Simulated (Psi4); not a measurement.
# PBE/def2-TZVP (density fitting with cc-pvqz-jkfit, sweep point 5) run of C2H3ClO (acetyl chloride)

Aim: the vertical electron affinity of C2H3ClO (acetyl chloride) at PBE/def2-TZVP (density fitting with cc-pvqz-jkfit, sweep point 5), from 2 runs. 

The results are computed with Psi4 1.11.

5 further runs of the same task are left out: 5 that didn't finish.

## 1. The system as given

C2H3ClO has 7 atoms, charge 0, and is taken as a singlet. SMILES: `CC(=O)Cl`. The shape is that of a PBE0-D4/def2-TZVP optimisation.

Bond lengths: C1–C2 1.491 Å, C2–O3 1.179 Å, C2–Cl4 1.794 Å, C1–H5 1.089 Å, C1–H6 1.091 Å, C1–H7 1.091 Å. Angles: C1–C2–O3 127.8°, C1–C2–Cl4 111.8°, O3–C2–Cl4 120.4°, C2–C1–H5 109.4°, C2–C1–H6 109.4°, C2–C1–H7 109.4°, H5–C1–H6 110.6°, H5–C1–H7 110.6°, H6–C1–H7 107.3°.

## 2. The energy at PBE/def2-TZVP (density fitting with cc-pvqz-jkfit, sweep point 5)

Contents of c2h3clo.inp:

```
memory 1600 MB

molecule mol {
  C      0.144710     0.666770     0.108700
  C      0.017280    -0.815930     0.021550
  O      0.681540    -1.630880     0.555040
  Cl    -1.337090    -1.306820    -1.047030
  H      0.973300     0.921250     0.767410
  H     -0.788440     1.089970     0.484050
  H      0.308710     1.075650    -0.889730
  units angstrom
  symmetry c1
}

set {
  basis                def2-TZVP
  puream               true
  scf_type             df
  dft_radial_points    99
  dft_spherical_points 590
  df_basis_scf         cc-pvqz-jkfit
}

result, w = energy('pbe', return_wfn=True)
```

Launch:

```bash
psi4 -n 1 c2h3clo.inp c2h3clo.out
```

c2h3clo.out:

```text
[...]
  Running in c1 symmetry.
[...]
  Nuclear repulsion =  149.658224700313241
[...]
  Multiplicity = 1
[...]
  Nalpha       = 20
  Nbeta        = 20
[...]
    Number of basis functions: 148
[...]
   @DF-RKS iter   1:  -612.71460843004138    6.25758e-02   6.79396e-03 ADIIS/DIIS
[...]
   @DF-RKS iter  10:  -613.16184753187372   -4.51134e-08   4.13971e-07 DIIS
[...]
    Orbital Energies [Eh]
    ---------------------
    Doubly Occupied:
       1A   -100.663091     2A    -18.780658     3A    -10.028006
       4A     -9.916251     5A     -9.177816     6A     -7.000099
       7A     -6.992257     8A     -6.990487     9A     -1.011707
      10A     -0.782135    11A     -0.699619    12A     -0.510667
      13A     -0.449445    14A     -0.437248    15A     -0.426221
      16A     -0.379146    17A     -0.363831    18A     -0.291086
      19A     -0.284388    20A     -0.258459
[...]
  @DF-RKS Final Energy:  -613.16184753187372
   => Energetics <=
    Nuclear Repulsion Energy =            149.6582247003132409
    One-Electron Energy =               -1140.3603530975024114
    Two-Electron Energy =                 425.9688750083217883
    DFT Exchange-Correlation Energy =     -48.4285941430063502
    Empirical Dispersion Energy =           0.0000000000000000
    VV10 Nonlocal Energy =                  0.0000000000000000
    Total Energy =                       -613.1618475318737183
[...]
 Multipole Moments:
 ------------------------------------------------------------------------------------
     Multipole            Electronic (a.u.)      Nuclear  (a.u.)        Total (a.u.)
 ------------------------------------------------------------------------------------
 L = 1.  Multiply by 2.5417464519 to convert [e a0] to [Debye]
 Dipole X            :         -2.4851896            2.5048252            0.0196356
 Dipole Y            :         -4.7481589            5.8006042            1.0524453
 Dipole Z            :         -1.9241074            1.9296136            0.0055062
 Magnitude           :                                                    1.0526428
[...]
```

Run time: 27 s. Hardware: 1 thread of Intel Xeon at 2.70GHz, shared host; peak memory 1 GiB.

## 3. The doublet anion, same level

Contents of job.dat:

```
memory 1.6 GB

molecule {
  -1 2
  C      0.144710     0.666770     0.108700
  C      0.017280    -0.815930     0.021550
  O      0.681540    -1.630880     0.555040
  Cl    -1.337090    -1.306820    -1.047030
  H      0.973300     0.921250     0.767410
  H     -0.788440     1.089970     0.484050
  H      0.308710     1.075650    -0.889730
  symmetry c1
}

set basis def2-TZVP
set reference uks
set puream true
set scf_type df
set dft_radial_points 99
set dft_spherical_points 590
set df_basis_scf cc-pvqz-jkfit
set maxiter 100

result = energy("pbe")
```

Launch:

```bash
psi4 -n 1 job.dat job.out
```

job.out:

```text
[...]
  Running in c1 symmetry.
[...]
  Nuclear repulsion =  149.658224700313241
[...]
  Multiplicity = 2
[...]
  Nalpha       = 21
  Nbeta        = 20
[...]
    Number of basis functions: 148
[...]
   @DF-UKS iter   1:  -612.39823582491852    3.78948e-01   8.29809e-03 DIIS/ADIIS
[...]
   @DF-UKS iter  12:  -613.11426395146123   -2.30775e-08   4.05675e-07 DIIS
[...]
   @S^2 Observed:                7.527432028E-01
[...]
    Orbital Energies [Eh]
    ---------------------
    Alpha Occupied:
       1A   -100.428116     2A    -18.477266     3A     -9.705225
       4A     -9.692091     5A     -8.942654     6A     -6.763724
       7A     -6.757000     8A     -6.756693     9A     -0.725950
      10A     -0.541011    11A     -0.463920    12A     -0.267765
      13A     -0.205300    14A     -0.198314    15A     -0.172261
      16A     -0.138930    17A     -0.115618    18A     -0.059930
      19A     -0.057977    20A     -0.001047    21A      0.171545
    Alpha Virtual:
      22A      0.185531    23A      0.223643    24A      0.254817
      25A      0.257396    26A      0.289755    27A      0.338410
[...]
  @DF-UKS Final Energy:  -613.11426395146123
   => Energetics <=
    Nuclear Repulsion Energy =            149.6582247003132409
    One-Electron Energy =               -1150.2722849829588085
    Two-Electron Energy =                 436.2569924648387882
    DFT Exchange-Correlation Energy =     -48.7571961336543538
    Empirical Dispersion Energy =           0.0000000000000000
    VV10 Nonlocal Energy =                  0.0000000000000000
    Total Energy =                       -613.1142639514612256
[...]
 Multipole Moments:
 ------------------------------------------------------------------------------------
     Multipole            Electronic (a.u.)      Nuclear  (a.u.)        Total (a.u.)
 ------------------------------------------------------------------------------------
 L = 1.  Multiply by 2.5417464519 to convert [e a0] to [Debye]
 Dipole X            :         -2.9244517            2.5048252           -0.4196266
 Dipole Y            :         -5.2983148            5.8006042            0.5022895
 Dipole Z            :         -2.2625003            1.9296136           -0.3328867
 Magnitude           :                                                    0.7342988
[...]
```

Run time: 53 s. Hardware: 1 thread of Intel Xeon at 2.70GHz, shared host; peak memory 1 GiB.

## 4. Outcome

Level: PBE/def2-TZVP (density fitting with cc-pvqz-jkfit, sweep point 5).

| quantity | value |
| --- | --- |
| singlet C2H3ClO: total energy | -613.16185 Eh |
| singlet C2H3ClO: dipole moment | 2.68 D |
| singlet C2H3ClO: HOMO energy | -7.03 eV |
| singlet C2H3ClO: LUMO energy | -2.13 eV |
| singlet C2H3ClO: HOMO–LUMO gap | 4.90 eV |
| doublet anion: total energy | -613.11426 Eh |
| doublet anion: HOMO energy (highest over α and β) | 4.67 eV |
| doublet anion: LUMO energy (lowest over α and β) | 5.05 eV |
| doublet anion: ⟨S²⟩ | 0.753 |
| vertical electron affinity (to the doublet anion) | -1.295 eV |

What this shows: The anion lies 1.29 eV (30 kcal/mol) above the neutral: the electron isn't bound at this level, and such a value depends on the basis. Without diffuse functions anions come out too high. The HOMO (doublet anion) lies at positive energy, 4.67 eV, as semi-local functionals often give for anions; only total energies tell whether the electron is bound.
